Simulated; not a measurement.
# How the surface energy of the (111) face of fcc Ag moves with the method

No measured value is used here.

| level (code) | value (J/m²) |
|---|---|
| LDA | 1.18 |
| PBE | 0.75 |
| PBEsol | 1.02 |
| RPBE | 0.56 |
| r²SCAN | 0.92 |
| HSE06 | 0.77 |

Computed faces are unreconstructed. RPBE: the PAW data were made under another functional than the one run. HSE06: exact exchange on metals is sensitive to the k mesh and can open a false gap. Values are at the level's own relaxed cell; HSE06 at the r²SCAN cell. The program's density-functional and Hartree–Fock values are scalar-relativistic unless marked +SOC, with PAW data made under PBE.

The program is a code for electronic structure.
